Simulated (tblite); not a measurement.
**C3H3Cl2F (SMILES C/C(Cl)=C(\F)Cl): GFN1-xTB**

Aim: the electrostatic solvation energy at fixed shape (ddPCM, ε = 46.7) of C3H3Cl2F at GFN1-xTB, from 2 runs. 

The results are computed with tblite 0.8.0.

3 further runs of the same task are left out: 3 set aside as unsound or not needed.

**1. The molecule**

The species is C3H3Cl2F (9 atoms), meant as a singlet with charge 0. As SMILES, `C/C(Cl)=C(\F)Cl`. The coordinates come from a GFN2-xTB relaxation.

Bond lengths: C1–C2 1.491 Å, C2–Cl3 1.722 Å, C2–C4 1.331 Å, C4–F5 1.344 Å, C4–Cl6 1.712 Å, C1–H7 1.088 Å, C1–H8 1.089 Å, C1–H9 1.086 Å. Some angles: C1–C2–Cl3 116.4°, C1–C2–C4 124.8°, Cl3–C2–C4 118.8°, C2–C4–F5 120.7°, C2–C4–Cl6 126.3°, F5–C4–Cl6 113.1°, C2–C1–H7 109.9°, C2–C1–H8 109.9°, C2–C1–H9 110.2°, H7–C1–H8 108.0°.

**2. A calculation of the kind “dissociation” at GFN1-xTB**

Contents of input.xyz:

```xyz
9
start geometry
C      0.299410    -1.059560    -0.517740
C      0.015090     0.030280     0.459210
Cl     0.229500    -0.358630     2.123060
C     -0.382350     1.258230     0.133630
F     -0.560780     1.602200    -1.152950
Cl    -0.718750     2.535900     1.222860
H     -0.330760    -1.921060    -0.305610
H      1.338580    -1.373170    -0.432220
H      0.110060    -0.714180    -1.530230
```

Contents of job.py:

```python
import json
import numpy as np
from tblite.interface import Calculator
from tblite.interface import symbols_to_numbers

symbols = list(map(str, np.loadtxt("input.xyz", skiprows=2, usecols=0, dtype=str, ndmin=1)))
numbers = np.array(symbols_to_numbers(symbols))
positions = np.loadtxt("input.xyz", skiprows=2, usecols=(1, 2, 3), ndmin=2) / 0.529177210903

def run(atoms, charge, uhf):
    tb = Calculator("GFN1-xTB", numbers[atoms], positions[atoms], charge=charge, uhf=uhf)
    tb.set("verbosity", 0)
    tb.add("spin-polarization", 1.0)
    return tb.singlepoint()

result = run(list(range(len(numbers))), 0, 0)
a, b = [0, 1, 2, 3, 4, 5, 6, 7], [8]  # atoms on either side of the bond
channels = [[0, 1, 0, 1], [1, 0, -1, 0]]  # charge and unpaired electrons of a, then of b
print(f"whole molecule: E = {result.get('energy'):.8f} Eh")
print("fragment a:", " ".join(symbols[i] for i in a), "  fragment b:", " ".join(symbols[i] for i in b))
de = []
for qa, na, qb, nb in channels:
    ea, eb = run(a, qa, na).get("energy"), run(b, qb, nb).get("energy")
    de.append(float(ea + eb - result.get("energy")))
    print(f"a({qa:+d}, {na}) + b({qb:+d}, {nb}): E(a) = {ea:.6f}, E(b) = {eb:.6f} Eh, snapping energy {de[-1] * 27.211386:.3f} eV")
out = {k: np.asarray(result.get(k)).tolist() for k in ("energy", "gradient", "charges", "dipole", "orbital-energies", "orbital-occupations")}
out.update(symbols=symbols, positions=(positions * 0.529177210903).tolist(), snap=de)
json.dump(out, open("results.json", "w"))
```

On the command line:

```
python job.py
```

The log of the run:

```text
whole molecule: E = -21.58414426 Eh
fragment a: C C Cl C F Cl H H   fragment b: H
a(+0, 1) + b(+0, 1): E(a) = -20.953601, E(b) = -0.437242 Eh, snapping energy 5.260 eV
a(+1, 0) + b(-1, 0): E(a) = -20.421445, E(b) = -0.567809 Eh, snapping energy 16.188 eV
```

It took 0.47 s on 1 thread of Intel Xeon at 2.50GHz (Skylake/Cascade Lake), shared host.

**3. A calculation of the kind “dissociation” at GFN1-xTB (ddPCM ε = 46.7)**

Contents of xtb_job.py:

```python
"""GFN1-xTB bond snapping energies"""
import json
import numpy as np
from tblite.interface import Calculator

symbols = ["C", "C", "Cl", "C", "F", "Cl", "H", "H", "H"]
numbers = np.array([6, 6, 17, 6, 9, 17, 1, 1, 1])
positions = np.array([  # bohr
    [0.565803, -2.002278, -0.978387],
    [0.028516, 0.057221, 0.867781],
    [0.433692, -0.677712, 4.012002],
    [-0.722537, 2.377710, 0.252524],
    [-1.059721, 3.027719, -2.178760],
    [-1.358241, 4.792156, 2.310870],
    [-0.625046, -3.630277, -0.577519],
    [2.529550, -2.594915, -0.816777],
    [0.207983, -1.349605, -2.891716],
])

def run(atoms, charge, uhf):
    xtb = Calculator("GFN1-xTB", numbers[atoms], positions[atoms], charge=charge, uhf=uhf)
    xtb.set("verbosity", 0)
    xtb.add("spin-polarization", 1.0)
    xtb.add("ddX-solvation", 46.7, "pcm")
    return xtb.singlepoint()

sp = run(list(range(len(numbers))), 0, 0)
a, b = [0, 1, 3, 4, 5, 6, 7, 8], [2]  # atoms on either side of the bond
channels = [[0, 1, 0, 1], [1, 0, -1, 0], [-1, 0, 1, 0]]  # charge and unpaired electrons of a, then of b
print(f"whole molecule: E = {sp.get('energy'):.8f} Eh")
print("fragment a:", " ".join(symbols[i] for i in a), "  fragment b:", " ".join(symbols[i] for i in b))
de = []
for qa, na, qb, nb in channels:
    ea, eb = run(a, qa, na).get("energy"), run(b, qb, nb).get("energy")
    de.append(float(ea + eb - sp.get("energy")))
    print(f"a({qa:+d}, {na}) + b({qb:+d}, {nb}): E(a) = {ea:.6f}, E(b) = {eb:.6f} Eh, snapping energy {de[-1] * 27.211386:.3f} eV")
out = {k: np.asarray(sp.get(k)).tolist() for k in ("energy", "gradient", "charges", "dipole", "orbital-energies", "orbital-occupations")}
out.update(symbols=symbols, positions=(positions * 0.529177210903).tolist(), snap=de)
json.dump(out, open("results.json", "w"))
```

On the command line:

```
python xtb_job.py
```

The log of the run:

```text
whole molecule: E = -21.58638484 Eh
fragment a: C C C F Cl H H H   fragment b: Cl
a(+0, 1) + b(+0, 1): E(a) = -17.241771, E(b) = -4.174379 Eh, snapping energy 4.632 eV
a(+1, 0) + b(-1, 0): E(a) = -16.787354, E(b) = -4.654252 Eh, snapping energy 3.940 eV
a(-1, 0) + b(+1, 0): E(a) = -17.586576, E(b) = -3.644278 Eh, snapping energy 9.674 eV
```

It took 3.3 s on 1 thread of Intel Xeon at 2.50GHz (Skylake/Cascade Lake), shared host.

**4. Results**

At GFN1-xTB:

| quantity | value |
| --- | --- |
| gas phase: total energy | -21.58414 Eh |
| gas phase: dipole moment | 1.55 D |
| gas phase: HOMO energy | -11.52 eV |
| gas phase: LUMO energy | -7.18 eV |
| gas phase: HOMO–LUMO gap | 4.34 eV |
| gas phase: largest force on an atom | 0.395 eV/Å |
| ddPCM, ε = 46.7: total energy | -21.58638 Eh |
| ddPCM, ε = 46.7: dipole moment | 1.87 D |
| ddPCM, ε = 46.7: HOMO energy | -11.49 eV |
| ddPCM, ε = 46.7: LUMO energy | -7.13 eV |
| ddPCM, ε = 46.7: HOMO–LUMO gap | 4.36 eV |
| ddPCM, ε = 46.7: largest force on an atom | 0.359 eV/Å |
| energy change from gas to solvent at fixed shape | -0.061 eV |

The solvent model (ddPCM, ε = 46.7) lowers the energy by 0.06 eV (−5.9 kJ/mol) at the same shape. It holds the electrostatic part alone, without cavity or dispersion terms. The largest force (ddPCM, ε = 46.7) is 0.36 eV/Å: the shape isn't a stationary point for this species at this level. The largest force (gas phase) is 0.39 eV/Å: the shape isn't a stationary point for this species at this level. Mulliken charges (ddPCM, ε = 46.7) run from -0.26 on F5 to +0.29 on C4.
